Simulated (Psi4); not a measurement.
**CH5OSi− (SMILES CO[SiH2-]): wB97X/aug-cc-pVDZ**

Aim: the energy change on altering one bond length of CH5OSi− at wB97X/aug-cc-pVDZ, from 2 runs. 

Program for the calculation: Psi4 1.11.

1 further run of the same task is left out (set aside as unsound or not needed).

## (1) The system as given

CH5OSi− has 8 atoms, charge -1, and is taken as a singlet. As SMILES, `CO[SiH2-]`. The shape is that of a GFN2-xTB optimisation. This is one conformer, not always the lowest.

Bond lengths: C1–O2 1.342 Å, O2–Si3 1.753 Å, C1–H4 1.110 Å, C1–H5 1.109 Å, C1–H6 1.105 Å, Si3–H7 1.526 Å, Si3–H8 1.497 Å. Angles: C1–O2–Si3 113.7°, O2–C1–H4 112.5°, O2–C1–H5 112.8°, O2–C1–H6 110.5°, O2–Si3–H7 99.1°, O2–Si3–H8 94.0°, H4–C1–H5 105.9°, H4–C1–H6 107.6°, H5–C1–H6 107.3°, H7–Si3–H8 100.4°.

## (2) Energy and gradient at wB97X/aug-cc-pVDZ

The input, ch5osi.json:

```json
{
 "schema_name": "qcschema_input",
 "schema_version": 1,
 "molecule": {
  "schema_name": "qcschema_molecule",
  "schema_version": 2,
  "symbols": ["C", "O", "Si", "H", "H", "H", "H", "H"],
  "geometry": [-0.93940175, 1.80797657, -0.41001388, -1.13292861, -0.40043297, 0.82119938, 0.89151609, -2.75181918, -0.33837436, -1.43137305, 1.63848704, -2.44158284, 0.99943835, 2.60033874, -0.35387011, -2.21500468, 3.22963643, 0.43363545, 3.41577446, -1.61312691, 0.46379548, 0.41197919, -4.51104082, 1.82522977],
  "molecular_charge": -1,
  "molecular_multiplicity": 1,
  "fix_symmetry": "c1",
  "fix_com": true,
  "fix_orientation": true
 },
 "driver": "gradient",
 "model": {
  "method": "wb97x",
  "basis": "aug-cc-pVDZ"
 },
 "keywords": {
  "reference": "rks",
  "puream": true,
  "e_convergence": 1e-09,
  "d_convergence": 1e-08,
  "scf_type": "pk",
  "dft_radial_points": 99,
  "dft_spherical_points": 590,
  "scf_properties": ["MAYER_INDICES", "LOWDIN_CHARGES", "QUADRUPOLE"]
 }
}
```

Run with:

```bash
$ psi4 --qcschema ch5osi.json -n 1 --memory 1600MB
```

stdout:

```text
Psi4 1.11 release

gradient() will perform analytic gradient computation.

   => Loading Basis Set <=

    Name: AUG-CC-PVDZ
    Role: ORBITAL
    Keyword: BASIS

         ---------------------------------------------------------
                                   SCF
                              RKS Reference
                        1 Threads,   1525 MiB Core
         ---------------------------------------------------------

  ==> Geometry <==

    Molecular point group: c1
    Full point group: C1

    Geometry (in Bohr), charge = -1, multiplicity = 1:

       Center              X                  Y                   Z               Mass
    ------------   -----------------  -----------------  -----------------  -----------------
         C           -0.939401750000     1.807976570000    -0.410013880000    12.000000000000
         O           -1.132928610000    -0.400432970000     0.821199380000    15.994914619570
         SI           0.891516090000    -2.751819180000    -0.338374360000    27.976926534650
         H           -1.431373050000     1.638487040000    -2.441582840000     1.007825032230
         H            0.999438350000     2.600338740000    -0.353870110000     1.007825032230
         H           -2.215004680000     3.229636430000     0.433635450000     1.007825032230
         H            3.415774460000    -1.613126910000     0.463795480000     1.007825032230
         H            0.411979190000    -4.511040820000     1.825229770000     1.007825032230

  Running in c1 symmetry.

  Rotational constants: A =      0.94827  B =      0.17223  C =      0.15883 [cm^-1]
  Rotational constants: A =  28428.32946  B =   5163.24286  C =   4761.69741 [MHz]
  Nuclear repulsion =  109.168226716809301

  Charge       = -1
  Multiplicity = 1
  Electrons    = 34
  Nalpha       = 17
  Nbeta        = 17

  ==> Algorithm <==

  SCF Algorithm Type is PK.
  DIIS enabled.
  MOM disabled.
  Fractional occupation disabled.
  Guess Type is SAD.
  Energy threshold   = 1.00e-09
  Density threshold  = 1.00e-08
  Integral threshold = 1.00e-12

  ==> Primary Basis <==

  Basis Set: AUG-CC-PVDZ
    Blend: AUG-CC-PVDZ
    Number of shells: 54
    Number of basis functions: 118
    Number of Cartesian functions: 124
    Spherical Harmonics?: true
    Max angular momentum: 2

  ==> DFT Potential <==

   => LibXC <=

    Version 7.1.2

   => Composite Functional: WB97X <=

    wB97X Hyb-GGA Exchange-Correlation Functional

    Deriv               =              1
    GGA                 =           TRUE
    Meta                =          FALSE

    Exchange Hybrid     =           TRUE
    MP2 Hybrid          =          FALSE

   => Exchange-Correlation Functionals <=

    1.0000   wB97X range-separated functional

   => Exact (HF) Exchange <=

    0.8423            HF,LR [omega = 0.3000]
    0.1577               HF

   => LibXC Density Thresholds  <==

    XC_HYB_GGA_XC_WB97X:  1.00E-14

   => Molecular Quadrature <=

    Radial Scheme          =       TREUTLER
    Pruning Scheme         =           NONE
    Nuclear Scheme         =       TREUTLER

    Blocking Scheme        =         OCTREE
    BS radius alpha        =              1
    Pruning alpha          =              1
    Radial Points          =             99
    Spherical Points       =            590
    Total Points           =         447999
    Total Blocks           =           3218
    Max Points             =            256
    Max Functions          =            118
    Weights Tolerance      =       1.00E-15

  ==> Integral Setup <==

  Using in-core PK algorithm.
   Calculation information:
      Number of atoms:                   8
      Number of AO shells:              54
      Number of primitives:            138
      Number of atomic orbitals:       124
      Number of basis functions:       118

      Integral cutoff                 1.00e-12
      Number of threads:                 1

  Performing in-core PK
  Using 73952193 doubles for integral storage.
  We computed 1102661 shell quartets total.
  Whereas there are 1103355 unique shell quartets.

  Computing range-separated integrals for PK
  We computed 1102661 wK shell quartets total.
  Whereas there are 1103355 wK unique shell quartets.

  ==> DiskJK: Disk-Based J/K Matrices <==

    J tasked:                  Yes
    K tasked:                  Yes
    wK tasked:                 Yes
    Omega:               3.000E-01
    Memory [MiB]:             1029
    Schwarz Cutoff:          1E-12

  Cached 7.7% of DFT collocation blocks in 0.113 [GiB].

  Minimum eigenvalue in the overlap matrix is 3.7002478071E-04.
  Reciprocal condition number of the overlap matrix is 3.5375421282E-05.
    Using symmetric orthogonalization.

  ==> Pre-Iterations <==

  SCF Guess: Superposition of Atomic Densities via on-the-fly atomic UHF (no occupation information).

   -------------------------
    Irrep   Nso     Nmo
   -------------------------
     A        118     118
   -------------------------
    Total     118     118
   -------------------------

  ==> Iterations <==

                        Total Energy        Delta E     RMS |[F,P]|

   @RKS iter SAD:  -405.09670546544936   -4.05097e+02   0.00000e+00
   @RKS iter   1:  -405.57054154418449   -4.73836e-01   5.64544e-03 DIIS/ADIIS
   @RKS iter   2:  -405.54439375374579    2.61478e-02   6.77443e-03 DIIS/ADIIS
   @RKS iter   3:  -405.80149843426693   -2.57105e-01   8.06156e-04 DIIS/ADIIS
   @RKS iter   4:  -405.80521613000917   -3.71770e-03   2.34219e-04 DIIS/ADIIS
   @RKS iter   5:  -405.80573742884309   -5.21299e-04   6.02853e-05 DIIS
   @RKS iter   6:  -405.80579392222950   -5.64934e-05   1.75285e-05 DIIS
   @RKS iter   7:  -405.80580427767950   -1.03555e-05   5.33290e-06 DIIS
   @RKS iter   8:  -405.80580624824842   -1.97057e-06   2.19591e-06 DIIS
   @RKS iter   9:  -405.80580658778081   -3.39532e-07   6.81148e-07 DIIS
   @RKS iter  10:  -405.80580662575784   -3.79770e-08   1.60499e-07 DIIS
   @RKS iter  11:  -405.80580662782864   -2.07081e-09   4.63128e-08 DIIS
   @RKS iter  12:  -405.80580662798764   -1.58991e-10   1.28427e-08 DIIS
   @RKS iter  13:  -405.80580662800111   -1.34719e-11   4.04317e-09 DIIS
  Energy and wave function converged.

  ==> Post-Iterations <==

   Electrons on quadrature grid:
      Ntotal   =   34.0000037528 ; deviation = 3.753e-06

    Orbital Energies [Eh]
    ---------------------

    Doubly Occupied:

       1A    -65.917404     2A    -19.007552     3A    -10.144283
       4A     -5.159421     5A     -3.518135     6A     -3.515264
       7A     -3.511670     8A     -0.959495     9A     -0.620860
      10A     -0.456692    11A     -0.389541    12A     -0.384712
      13A     -0.329705    14A     -0.229807    15A     -0.217377
      16A     -0.190766    17A     -0.065790

    Virtual:

      18A      0.147668    19A      0.166152    20A      0.172999
      21A      0.179927    22A      0.193740    23A      0.206892
      24A      0.209020    25A      0.221898    26A      0.254497
      27A      0.272135    28A      0.283509    29A      0.288605
      30A      0.301585    31A      0.333750    32A      0.347895
      33A      0.358347    34A      0.377721    35A      0.395193
      36A      0.405988    37A      0.417642    38A      0.446255
      39A      0.462064    40A      0.465559    41A      0.472668
      42A      0.488575    43A      0.513580    44A      0.521327
      45A      0.528623    46A      0.545373    47A      0.559892
      48A      0.570733    49A      0.576758    50A      0.610470
      51A      0.613044    52A      0.633377    53A      0.651439
      54A      0.670250    55A      0.673580    56A      0.698742
      57A      0.709255    58A      0.716509    59A      0.722846
      60A      0.742637    61A      0.767111    62A      0.785658
      63A      0.800037    64A      0.826914    65A      0.843922
      66A      0.857865    67A      0.872327    68A      0.888253
      69A      0.907956    70A      0.919319    71A      0.958410
      72A      0.974535    73A      1.047457    74A      1.054431
      75A      1.096124    76A      1.114380    77A      1.142032
      78A      1.174852    79A      1.274295    80A      1.296679
      81A      1.334692    82A      1.407654    83A      1.444516
      84A      1.448464    85A      1.496624    86A      1.508041
      87A      1.609238    88A      1.670446    89A      1.783078
      90A      1.799700    91A      1.828557    92A      1.894218
      93A      1.904767    94A      1.919555    95A      1.985733
      96A      2.079521    97A      2.099593    98A      2.116181
      99A      2.164338   100A      2.189213   101A      2.203827
     102A      2.231476   103A      2.238436   104A      2.294416
     105A      2.408899   106A      2.464284   107A      2.513916
     108A      2.600911   109A      2.665846   110A      2.736586
     111A      2.855758   112A      2.935826   113A      3.164916
     114A      3.685241   115A      3.692744   116A      3.738491
     117A      3.878510   118A      3.896062

    Final Occupation by Irrep:
              A
    DOCC [    17 ]
    NA   [    17 ]
    NB   [    17 ]

  @RKS Final Energy:  -405.80580662800111

   => Energetics <=

    Nuclear Repulsion Energy =            109.1682267168093006
    One-Electron Energy =                -782.6822642450765670
    Two-Electron Energy =                 294.5487493392036527
    DFT Exchange-Correlation Energy =     -26.8405184389374796
    Empirical Dispersion Energy =           0.0000000000000000
    VV10 Nonlocal Energy =                  0.0000000000000000
    Total Energy =                       -405.8058066280011076

Computation Completed

Properties will be evaluated at   0.000000,   0.000000,   0.000000 [a0]

Properties computed using the SCF density matrix

 Multipole Moments:

 ------------------------------------------------------------------------------------
     Multipole            Electronic (a.u.)      Nuclear  (a.u.)        Total (a.u.)
 ------------------------------------------------------------------------------------

 L = 1.  Multiply by 2.5417464519 to convert [e a0] to [Debye]
 Dipole X            :          0.5060673           -1.0377998           -0.5317325
 Dipole Y            :         31.9855110          -29.5367784            2.4487326
 Dipole Z            :          1.1031693           -0.7005215            0.4026478
 Magnitude           :                                                    2.5379432

 L = 2.  Multiply by 1.3450342976 to convert [e a0^2] to [Debye ang]
 Quadrupole XX       :        -74.0747860           46.4814785          -27.5933075
 Quadrupole XY       :         56.9651459          -55.1758778            1.7892681
 Quadrupole XZ       :          5.1950339           -4.8383848            0.3566491
 Quadrupole YY       :       -203.0525250          169.7391919          -33.3133331
 Quadrupole YZ       :          4.2219611           -6.5444707           -2.3225097
 Quadrupole ZZ       :        -48.0077031           17.8277371          -30.1799660
 Traceless XX        :         34.3035520          -31.5346573            2.7688947
 Traceless YY        :        -94.6741870           91.7230561           -2.9511309
 Traceless ZZ        :         60.3706349          -60.1883988            0.1822362

 ------------------------------------------------------------------------------------
  Lowdin Charges: (a.u.)
   Center  Symbol    Alpha    Beta     Spin     Total
       1     C     3.09852  3.09852  0.00000 -0.19704
       2     O     4.16278  4.16278  0.00000 -0.32556
       3    SI     6.89488  6.89488  0.00000  0.21024
       4     H     0.53460  0.53460  0.00000 -0.06920
       5     H     0.52901  0.52901  0.00000 -0.05803
       6     H     0.52890  0.52890  0.00000 -0.05781
       7     H     0.62248  0.62248  0.00000 -0.24495
       8     H     0.62883  0.62883  0.00000 -0.25766

  Total alpha = 17.00000, Total beta = 17.00000, Total charge = -1.00000

  Mayer Bond Indices:

  Irrep: 1 Size: 8 x 8

                 1                   2                   3                   4                   5

    1     0.00000000000000     0.89697308062243    -0.05620513111500     0.87001264844504     0.87380719719667
    2     0.89697308062243     0.00000000000000     0.24508262862264     0.01906230587561     0.01912906945952
    3    -0.05620513111500     0.24508262862264     0.00000000000000     0.06877444762205    -0.01246197208836
    4     0.87001264844504     0.01906230587561     0.06877444762205     0.00000000000000    -0.08095839076239
    5     0.87380719719667     0.01912906945952    -0.01246197208836    -0.08095839076239     0.00000000000000
    6     0.88989030541348    -0.05484379205220     0.01871572436554    -0.09901907787445    -0.10510267770338
    7     0.00462456098622     0.03885431281099     0.80029468874495    -0.00027357202096     0.01466267768315
    8     0.00525266643881    -0.02483527655433     0.89272062234036    -0.00309706692082    -0.00473944770870

                 6                   7                   8

    1     0.88989030541348     0.00462456098622     0.00525266643881
    2    -0.05484379205220     0.03885431281099    -0.02483527655433
    3     0.01871572436554     0.80029468874495     0.89272062234036
    4    -0.09901907787445    -0.00027357202096    -0.00309706692082
    5    -0.10510267770338     0.01466267768315    -0.00473944770870
    6     0.00000000000000     0.00028732750402     0.00159759254166
    7     0.00028732750402     0.00000000000000     0.00476751669172
    8     0.00159759254166     0.00476751669172     0.00000000000000

  Atomic Valences:

 #  #
 Irrep: 1
      1:    3.484355327987657
      2:    1.139422328784654
      3:    1.956921008492177
      4:    0.774501294364073
      5:    0.704336456076503
      6:    0.651525402194678
      7:    0.863217512400080
      8:    0.871666606828691

	total time  =         82 seconds =       1.37 minutes

         ------------------------------------------------------------
                                   SCF GRAD
         ------------------------------------------------------------

  ==> Geometry <==

    Molecular point group: c1
    Full point group: C1

    Geometry (in Bohr), charge = -1, multiplicity = 1:

       Center              X                  Y                   Z               Mass
    ------------   -----------------  -----------------  -----------------  -----------------
         C           -0.939401750000     1.807976570000    -0.410013880000    12.000000000000
         O           -1.132928610000    -0.400432970000     0.821199380000    15.994914619570
         SI           0.891516090000    -2.751819180000    -0.338374360000    27.976926534650
         H           -1.431373050000     1.638487040000    -2.441582840000     1.007825032230
         H            0.999438350000     2.600338740000    -0.353870110000     1.007825032230
         H           -2.215004680000     3.229636430000     0.433635450000     1.007825032230
         H            3.415774460000    -1.613126910000     0.463795480000     1.007825032230
         H            0.411979190000    -4.511040820000     1.825229770000     1.007825032230

  Nuclear repulsion =  109.168226716809301

  ==> Basis Set <==

  Basis Set: AUG-CC-PVDZ
    Blend: AUG-CC-PVDZ
    Number of shells: 54
    Number of basis functions: 118
    Number of Cartesian functions: 124
    Spherical Harmonics?: true
    Max angular momentum: 2

  ==> DirectJKGrad: Integral-Direct SCF Gradients <==

    Gradient:                    1
    J tasked:                  Yes
    K tasked:                  Yes
    wK tasked:                 Yes
    Omega:               3.000E-01
    Integrals threads:           1
    Schwarz Cutoff:          1E-12

  ==> DFT Potential <==

   => LibXC <=

    Version 7.1.2

   => Composite Functional: WB97X <=

    wB97X Hyb-GGA Exchange-Correlation Functional

    Deriv               =              1
    GGA                 =           TRUE
    Meta                =          FALSE

    Exchange Hybrid     =           TRUE
    MP2 Hybrid          =          FALSE

   => Exchange-Correlation Functionals <=

    1.0000   wB97X range-separated functional

   => Exact (HF) Exchange <=

    0.8423            HF,LR [omega = 0.3000]
    0.1577               HF

   => LibXC Density Thresholds  <==

    XC_HYB_GGA_XC_WB97X:  1.00E-14

   => Molecular Quadrature <=

    Radial Scheme          =       TREUTLER
    Pruning Scheme         =           NONE
    Nuclear Scheme         =       TREUTLER

    Blocking Scheme        =         OCTREE
    BS radius alpha        =              1
    Pruning alpha          =              1
    Radial Points          =             99
    Spherical Points       =            590
    Total Points           =         447999
    Total Blocks           =           3218
    Max Points             =            256
    Max Functions          =            118
    Weights Tolerance      =       1.00E-15

  -Total Gradient:
     Atom            X                  Y                   Z
    ------   -----------------  -----------------  -----------------
       1        0.002108208681    -0.031342150170     0.015180265795
       2        0.010319445216     0.016477450277    -0.022960291334
       3       -0.000429001787     0.015639811288     0.024816740792
       4        0.000978364350    -0.001437246341     0.003418788543
       5       -0.003055603243    -0.003101688829    -0.000615091553
       6        0.001010323867    -0.002435735952    -0.000069562366
       7       -0.008179995032    -0.002838854828    -0.007296770048
       8       -0.002591735477     0.009086088565    -0.012353175963

	total time  =         63 seconds =       1.05 minutes

    Psi4 run time: 0:02:25.05
```

The result, in JSON:

```text
{
 "driver": "gradient",
 "model": {
  "method": "wb97x",
  "basis": "aug-cc-pVDZ"
 },
 "success": true,
 "return_result": [0.002108208680806639, -0.03134215017042187, 0.015180265795480201, 0.01031944521576593, 0.016477450277491396, -0.022960291333714605, -0.00042900178726410637, 0.015639811288103708, 0.024816740791866992, 0.0009783643500061792, -0.001437246341100264, 0.003418788542567275, -0.0030556032426374835, -0.003101688828890607, -0.0006150915532387347, 0.001010323866790841, -0.0024357359522885896, -6.956236628274937e-05, -0.008179995031896203, -0.002838854827703359, -0.0072967700476674925, -0.002591735477208191, 0.009086088565172096, -0.012353175962787663],
 "properties": {
  "calcinfo_nbasis": 118,
  "calcinfo_nmo": 118,
  "calcinfo_nalpha": 17,
  "calcinfo_nbeta": 17,
  "calcinfo_natom": 8,
  "nuclear_repulsion_energy": 109.1682267168093,
  "return_energy": -405.8058066280011,
  "return_gradient": [0.002108208680806639, -0.03134215017042187, 0.015180265795480201, 0.01031944521576593, 0.016477450277491396, -0.022960291333714605, -0.00042900178726410637, 0.015639811288103708, 0.024816740791866992, 0.0009783643500061792, -0.001437246341100264, 0.003418788542567275, -0.0030556032426374835, -0.003101688828890607, -0.0006150915532387347, 0.001010323866790841, -0.0024357359522885896, -6.956236628274937e-05, -0.008179995031896203, -0.002838854827703359, -0.0072967700476674925, -0.002591735477208191, 0.009086088565172096, -0.012353175962787663],
  "scf_one_electron_energy": -782.6822642450766,
  "scf_two_electron_energy": 294.54874933920365,
  "scf_xc_energy": -26.84051843893748,
  "scf_dipole_moment": [-0.5317325071176315, 2.4487325746696698, 0.4026477852717667],
  "scf_total_energy": -405.8058066280011,
  "scf_total_gradient": [0.002108208680806639, -0.03134215017042187, 0.015180265795480201, 0.01031944521576593, 0.016477450277491396, -0.022960291333714605, -0.00042900178726410637, 0.015639811288103708, 0.024816740791866992, 0.0009783643500061792, -0.001437246341100264, 0.003418788542567275, -0.0030556032426374835, -0.003101688828890607, -0.0006150915532387347, 0.001010323866790841, -0.0024357359522885896, -6.956236628274937e-05, -0.008179995031896203, -0.002838854827703359, -0.0072967700476674925, -0.002591735477208191, 0.009086088565172096, -0.012353175962787663],
  "scf_iterations": 13
 }
}
```

Run time: 2.4 min. Hardware: 1 thread of Intel Xeon Platinum 8259CL at 2.50GHz (Skylake/Cascade Lake), shared host; peak memory 0.99 GiB.

(Part 1 of 2 ends here.)
